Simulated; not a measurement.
Reaction: N2 (molecular nitrogen, SMILES N#N) → N2+ (parent SMILES N#N, doublet) + e-
Each species at its own B3LYP-D3(BJ)/def2-TZVP minimum.

Wanted: adiabatic ionisation energy (0 K, harmonic B3LYP-D3(BJ) zero-point energies), in eV. Radicals and triplets start from unrestricted determinants; spin-orbit coupling is neglected. Correlated methods leave the cores frozen. No relativity. CBS(X,Y): correlation extrapolated as X^-3, Hartree-Fock from the larger set (Q,5: extrapolated as (X+1)exp(-9√X)). A bracket is a step between two methods taken in the basis named. The determinant of N2+ (parent SMILES N#N, doublet) is a saddle point of the SCF energy; a lower one exists, which strains HF and MP2.

Measured: 15.58 eV (CCCBDB table in ASE).

### Question
How far off this value is PBE/def2-TZVPD, in which direction, and which of these levels come nearer: r2SCAN/def2-TZVPD, B3LYP/def2-TZVPD, CCSD(T)/CBS(cc-pVQZ,cc-pV5Z)?

### Answer
PBE gives 15.36 eV, 0.22 eV below it. Errors of the others: r2SCAN/def2-TZVPD -0.02; B3LYP/def2-TZVPD 0.24; CCSD(T)/CBS(cc-pVQZ,cc-pV5Z) 0.03; CCSD(T)/CBS(cc-pVQZ,cc-pV5Z) + [CCSDT(Q) - CCSD(T)]/cc-pVQZ + [CCSDTQ - CCSDT(Q)]/cc-pVDZ -0.01 eV. Nearer than PBE: r2SCAN/def2-TZVPD, CCSD(T)/CBS(cc-pVQZ,cc-pV5Z), CCSD(T)/CBS(cc-pVQZ,cc-pV5Z) + [CCSDT(Q) - CCSD(T)]/cc-pVQZ + [CCSDTQ - CCSDT(Q)]/cc-pVDZ.
